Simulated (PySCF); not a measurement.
# CISD/STO-6G run of P2H4

What is the vertical ionisation energy of P2H4 at CISD/STO-6G? 

Program for the calculation: PySCF 2.14.0.

5 further runs of the same task are left out: 5 set aside as unsound or not needed.

### 1 Starting point

P2H4: 6 atoms, total charge 0, spin state singlet. The shape is that of a GFN2-xTB optimisation.

Bond lengths: P1–P2 2.153 Å, P1–H3 1.396 Å, P1–H4 1.395 Å, P2–H5 1.396 Å, P2–H6 1.397 Å. Angles: P1–P2–H5 94.0°, P1–P2–H6 93.9°, P2–P1–H3 93.7°, P2–P1–H4 93.8°, H5–P2–H6 92.1°, H3–P1–H4 92.1°.

### 2 The energy at CISD/STO-6G

Input file calc.py:

```python
from pyscf import gto, scf, ci

mol = gto.Mole()
mol.atom = '''
P     -0.535019    -0.330513    -1.937555
P      0.535870     0.326998     1.933039
H     -3.095447     0.121472    -1.485740
H     -0.834768    -2.928263    -1.598482
H      3.097734    -0.117446     1.492203
H      0.831631     2.927753     1.596535
'''
mol.charge = 0
mol.basis = 'sto-6g'
mol.max_memory = 1860
mol.unit = 'bohr'
mol.verbose = 3
mol.build()

calc0 = scf.RHF(mol)
calc0.conv_tol = 1e-10
calc0.kernel()
if not calc0.converged:
    calc0 = calc0.newton().run(calc0.mo_coeff, calc0.mo_occ)

cisd = ci.CISD(calc0, frozen=10)
cisd.kernel()
energy = cisd.e_tot
print('Final energy', energy)
```

Launch:

```
$ OMP_NUM_THREADS=1 python calc.py
```

Standard output:

```text
converged SCF energy = -681.398760005403
E(RCISD) = -681.4983511420315  E_corr = -0.09959113662812122
Final energy -681.4983511420315
```

Run time: 1 s. Hardware: 1 thread of Arm Neoverse V1, shared host; peak memory 0.1 GiB.

### 3 The doublet cation

Input file mol.xyz:

```xyz
6

P     -0.283120    -0.174900    -1.025310
P      0.283570     0.173040     1.022920
H     -1.638040     0.064280    -0.786220
H     -0.441740    -1.549570    -0.845880
H      1.639250    -0.062150     0.789640
H      0.440080     1.549300     0.844850
```

Input file calc.py:

```python
from pyscf import gto, ci

system = gto.M(
    atom='mol.xyz',
    basis='sto-6g',
    charge=1,
    max_memory=1860,
    verbose=3,
    spin=1,
)

mf = system.UHF()
mf.conv_tol = 1e-10
mf.kernel()
if not mf.converged:
    mf = mf.newton().run(mf.mo_coeff, mf.mo_occ)

cisd = ci.CISD(mf, frozen=10)
cisd.kernel()
e_final = cisd.e_tot
print(f'total energy: {e_final:.8f} hartree')
```

Launch:

```
$ OMP_NUM_THREADS=1 python calc.py
```

Standard output:

```text
converged SCF energy = -681.184843269795  <S^2> = 0.79889209  2S+1 = 2.0483087
E(UCISD) = -681.2907034856645  E_corr = -0.1058602158697095
total energy: -681.29070349 hartree
```

It took 1.2 s on 1 thread of Arm Neoverse V1, shared host; peak memory 0.12 GiB.

### 4 Outcome

At CISD/STO-6G, 10 core orbitals frozen:

| quantity | value |
| --- | --- |
| singlet P2H4: total energy | -681.49835 Eh |
| singlet P2H4: dipole moment (Hartree–Fock density) | 0.00 D |
| singlet P2H4: HOMO energy (Hartree–Fock orbitals) | -6.54 eV |
| singlet P2H4: LUMO energy (Hartree–Fock orbitals) | 10.32 eV |
| singlet P2H4: HOMO–LUMO gap (Hartree–Fock orbitals) | 16.86 eV |
| singlet P2H4: correlation energy (10 core orbitals frozen) | -99.6 mEh |
| doublet cation: total energy | -681.29070 Eh |
| doublet cation: HOMO energy (Hartree–Fock orbitals) (highest over α and β) | -15.56 eV |
| doublet cation: LUMO energy (Hartree–Fock orbitals) (lowest over α and β) | -5.04 eV |
| doublet cation: correlation energy (10 core orbitals frozen) | -105.9 mEh |
| doublet cation: ⟨S²⟩ of the reference determinant | 0.799 |
| vertical ionisation energy (to the doublet cation) | 5.650 eV |

**Reading.** The vertical ionisation energy comes to 5.65 eV (130 kcal/mol). In a minimal basis such a difference can be off by several eV, whatever the method. Mulliken charges (singlet P2H4) of the mean-field density run from -0.12 on H5 to +0.25 on P1.
